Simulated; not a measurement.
Input (r2SCAN/def2-TZVP):

Input:
```yaml
crystal:
  periodic: [false, false, false]
  atoms:
    - {symbol: O, position_ang: [-0.00000000, -0.00000000, -1.68048500]}
    - {symbol: C, position_ang: [-0.00000000, -0.00000000, -0.52503293]}
    - {symbol: S, position_ang: [0.00000000, 0.00000000, 1.03712985]}
basis:
  gaussian:
    orbitals: def2-TZVP
hamiltonian:
  xc: {name: r2SCAN}
relax: {f_tol: 0.003, max_steps: 100}
```

End of the output:

```
mean field -13919.20282637 eV, -511.5212690945 hartree, gradient 2.3e-5 eV, S^2 0.000000; 0 other end points of the search recorded, 0 dependent functions left out
the calculation of the forces begins
reference -13919.20283278 eV, -511.5212693300 hartree; 15, 15 occupied and 84, 84 virtual orbitals, 592 factors
relax step   4: F+E_penalty+E_count = -13919.20282637 eV  Δ(F+E_penalty+E_count) = -2.703e-7 eV  max|allowed force component| = 1.110e-4 eV/Å  Δτ_max = 0.0001 Å  (20 SCF iters, accepted)
integrals: 0.02 GiB planned
592 factors; their error is unknown
mean field: 0.22 GiB planned
mean field -13919.20282637 eV, -511.5212690945 hartree, gradient 2.5e-5 eV, S^2 0.000000; 1 other end points of the search recorded, 0 dependent functions left out
the calculation of the forces begins
reference -13919.20283278 eV, -511.5212693300 hartree; 15, 15 occupied and 84, 84 virtual orbitals, 592 factors
Total energy: -13919.20283278 eV, -511.5212693300 hartree
Atom 0 at     0.000000    -0.000000    -1.681513 Å, force     0.000000    -0.000000     0.000111 eV/Å
Atom 1 at    -0.000000     0.000000    -0.522676 Å, force    -0.000000     0.000000    -0.000071 eV/Å
Atom 2 at     0.000000    -0.000000     1.035801 Å, force     0.000000    -0.000000    -0.000040 eV/Å
Dipole moment:     0.000000     0.000000     0.151341 e Å
```
